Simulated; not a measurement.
# One elementary step

Start structure (Si$_{2}$H$_{8}$O, singlet), relaxed at PBE0-D4/def2-TZVP:

Si1  (-0.279, -0.794, -0.931)
H2  (0.657, -0.015, -1.785)
H3  (-0.403, -2.153, -1.532)
H4  (-1.626, -0.165, -0.976)
Si5  (0.509, -1.020, 1.258)
H6  (0.337, 2.602, -0.856)
O7  (-0.165, 2.324, -0.086)
H8  (0.633, 0.284, 1.955)
H9  (-0.423, -1.894, 2.023)
H10  (1.841, -1.686, 1.231)
H11  (-1.080, 2.517, -0.301)
(Å)

The step: Si₂H₆ ([SiH3][SiH3]) + H₂O → Si₂H₆O ([OH][SiH2][SiH3]) + H₂; bonds formed: Si1–O7, H2–H6; bonds broken: Si1–H2, H6–O7. Basis: def2-TZVPP and def2-QZVPP; cores frozen in the correlated methods. Extrapolation: Hartree–Fock as exp(−7.88 √X), correlation as X^−2.97. Energies below are by CCSD(T) at an estimated basis limit (MP2 extrapolated from triple and quadruple zeta, plus CCSD(T) − MP2 in triple zeta).

Q: What are the electronic barrier and the energy of the step, from the start structure to the end structure? (To be estimated.)

A: The calculation gives: Barrier 41.51 kcal/mol; step energy -12.16 kcal/mol (downhill); reverse barrier, their difference, 53.67 kcal/mol. Barrier and step energy count from the start structure, the reverse barrier from the end structure.

The saddle point: One imaginary mode of 1172i cm⁻¹.
```tsv
pair	start (Å)	saddle (Å)	end (Å)
Si1–O7	3.23	1.87	1.66
H2–H6	2.80	1.17	0.75
Si1–H2	1.49	1.78	4.29
H6–O7	0.96	1.11	2.59
```

Zero-point energy (harmonic, PBE0-D4): ZPE is 44.94 kcal/mol at the start and 43.43 kcal/mol at the saddle, so the barrier goes from 41.51 to 40.00 kcal/mol.

No T1 diagnostic of these runs exceeds 0.014. The start structure is not quite a true minimum (one mode of 35i cm⁻¹).

Labels in which every atom is bracketed show which atoms are joined, not bond orders.

For scale, one of the runs: CCSD(T)/def2-TZVPP, 227 basis functions, launched by `dft run in.yaml --threads 4 --pin off --events-out ev --progress --plain --max-ram 9574MiB`. Time: 99 s of wall clock on 4 CPU threads of an Intel Xeon; the host was shared. Peak host memory: 3.5 GiB.
